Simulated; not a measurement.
**Counterpoise correction, worked out**

The pair of Cl2 (SMILES ClCl, atoms 1–2) and CH3F (SMILES CF, atoms 3–7), both closed shells, in one local arrangement (a lower one may exist), relaxed at PBE0-D4/def2-TZVP:

Cl1  (0.179, 0.911, -2.643)
Cl2  (0.040, -1.062, -2.523)
C3  (-0.102, 0.027, 1.052)
F4  (1.207, 0.094, 0.633)
H5  (-0.730, 0.578, 0.348)
H6  (-0.181, 0.471, 2.047)
H7  (-0.414, -1.019, 1.086)
(Å)

Program: an electronic-structure code. Basis: def2-TZVPPD. Cores are frozen in the correlated methods.

CCSD(T) total energies in eV:

| system | geometry | basis functions | energy |
| --- | --- | --- | --- |
| pair | pair | all | -28816.53830 |
| Cl2 | as in the pair | all (partner as ghosts) | -25018.65981 |
| CH3F | as in the pair | all (partner as ghosts) | -3797.84453 |
| Cl2 | as in the pair | its own | -25018.63880 |
| CH3F | as in the pair | its own | -3797.83997 |
| Cl2 | free (PBE0-D4 minimum) | its own | -25018.63946 |
| CH3F | free (PBE0-D4 minimum) | its own | -3797.83987 |

(1) Work out the interaction energy with and without the counterpoise correction, the superposition error, and the binding energy from the relaxed fragments.

No T1 diagnostic of these runs exceeds 0.011.

Answers

(1) Without correction: -28816.53830 − (-25018.63880) − (-3797.83997) = -0.05953 eV.
With correction (each fragment in the whole basis): -28816.53830 − (-25018.65981) − (-3797.84453) = -0.03396 eV = -0.78 kcal/mol.
The superposition error is the difference, 0.02557 eV, 43 % of the uncorrected value: each fragment borrows its partner's functions.
Deformation from the free shapes: 0.00066 eV for Cl2 and -0.00010 eV for CH3F (a small negative value is possible, since the free shapes are minima of another method).
Binding energy from relaxed fragments: -0.03396 + 0.00066 + (-0.00010) = -0.03340 eV = -0.77 kcal/mol (electronic, without zero-point energy; negative means bound). For comparison, the corrected interaction energy by CCSD(T) at an estimated basis limit (MP2 extrapolated from triple and quadruple zeta, plus CCSD(T) − MP2 in triple zeta) is -0.044 eV; triple zeta with the correction binds less.

For scale, one of the runs: CCSD(T)/def2-TZVPPD, 230 basis functions, launched by `dft run in.yaml --threads 4 --pin off --events-out ev --progress --plain --max-ram 9574MiB`. Hardware: 4 CPU threads of an Intel Xeon 6975P-C, shared host. Wall time 22 s; peak host memory 4.1 GiB.
